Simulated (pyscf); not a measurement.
Thermochemistry of product channels of F–C(F)(SiH₃)–O–SiH₃ + F• on the doublet surface, in kcal/mol, from ωB97M-D3(BJ)/def2-TZVP energies (ideal gas, 1 atm, RRHO with modes under 100 cm⁻¹ raised to 100, one conformer, R ln 2 for chiral ones without a mode under 150 cm⁻¹). Optimised with ωB97X-D3(BJ)/def2-SVP in PySCF.

```
products                     ΔE  ΔH(298 K)  ΔG(600 K)  ΔG(900 K)
------------------------  -----  ---------  ---------  ---------
F–SiH₃ + F–C•(F)–O–SiH₃   -66.8      -66.8      -72.7      -74.8
F–C(F)(F)–SiH₃ + •O–SiH₃  -14.8      -16.3      -21.5      -23.6
```

These are energies of the channels, which say nothing of barriers. F–C(F)(SiH₃)–O–SiH₃ lies 79.3 kcal/mol over its isomer F–CH₂–SiH₂–O–SiH₂–F (electronic energy, ωB97M-D3(BJ)/def2-TZVP). •O–SiH₃ lies 24.9 kcal/mol over its isomer HO–SiH₂• (electronic energy, ωB97M-D3(BJ)/def2-TZVP). Left out: orbital degeneracy and the spin-orbit lowering of F. The orbital near-degeneracy of the XH₃O or XH₃S radical is left out.
